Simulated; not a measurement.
Input (RI-MP2/cc-pV(Q+d)Z):
A basis named .json is the Basis Set Exchange file of that set.

Input:
```yaml
crystal:
  periodic: [false, false, false]
  atoms:
    - {symbol: S, position_ang: [-0.00339682, -0.00829351, 1.17788329]}
    - {symbol: C, position_ang: [0.00170050, 1.27084117, -0.10510870]}
    - {symbol: C, position_ang: [-0.00115788, -1.20666460, -0.05900771]}
    - {symbol: C, position_ang: [0.00485736, 0.80468746, -1.38105410]}
    - {symbol: C, position_ang: [0.00306320, -0.63891180, -1.30946501]}
    - {symbol: H, position_ang: [0.00173214, 2.28649150, 0.27241401]}
    - {symbol: H, position_ang: [-0.00306457, -2.25722682, 0.20206005]}
    - {symbol: H, position_ang: [0.00490248, -1.27628193, -2.19279362]}
basis:
  gaussian:
    orbitals: cc-pV_Q+d_Z.json
    fitting: {mean_field: def2-universal-jkfit, correlation: cc-pVQZ-RIFIT.json}
total_charge: -1
magnetization: {spin_polarized: false}
correlation: {method: mp2, electrons: outside_noble_gas}
```

Output:

```
Functional definition: HF
integrals: 0.55 GiB planned
482 factors; integrals over basis functions are off by at most 3.7e0 eV
mean field: 1.24 GiB planned
mean field evaluation 1: about -14982.8882 eV, gradient 3.2e1 eV
mean field evaluation 2: about -14984.9085 eV, gradient 2.3e1 eV
mean field evaluation 4: about -14986.4118 eV, gradient 1.5e0 eV
mean field evaluation 8: about -14986.4309 eV, gradient 2.5e-6 eV
mean field -14986.43089105 eV, -550.7411770784 hartree, gradient 2.5e-6 eV, S^2 0.000000; 0 other end points of the search recorded, 0 dependent functions left out; unrestricted orbitals would lower it
9 core orbitals not correlated
851 factors; their error is unknown
reference -14986.43089105 eV, -550.7411770784 hartree; 13, 13 occupied and 352, 352 virtual orbitals, 851 factors
second order -24.01098482 eV of doubles, -0.00000000 eV of singles
Total energy: -15010.44187587 eV, -551.6235644953 hartree
```

It need not be the lowest isomer of its formula. Whether it binds its extra electron was not tested at this geometry.
